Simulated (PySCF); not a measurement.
Donors bound to Al(CH3)3. Gas-phase values, no solvent. One relaxed conformer stands for each flexible species; it need not be the lowest. Strings in code marks are SMILES.

Calculation: M06-2X/def2-TZVP // PBE0-D3(BJ)/def2-SVP in PySCF. All candidates: neutral, multiplicity 1. Excitations are Tamm–Dancoff values on a coarser integration grid. The basis has no diffuse functions, so Rydberg states are missing or too high.

| Quantity | Result |
|---|---|
| S1 excitation (TDA) | 6.83 eV |
| HOMO | -7.96 eV |
| dipole moment | 4.76 D |

**Question.** Identify which member has these values.
(A) `c1ccncc1`
(B) `[CH3][Al]([CH3])[CH3]`
(C) `COC`
(D) [Al(CH3)3(N(CH3)3)]

**Answer.** D, [Al(CH3)3(N(CH3)3)]. The others give `COC`: 7.90 eV, -9.03 eV, 1.23 D; `c1ccncc1`: 4.96 eV, -8.73 eV, 2.22 D; `[CH3][Al]([CH3])[CH3]`: 5.58 eV, -8.72 eV, 0.00 D
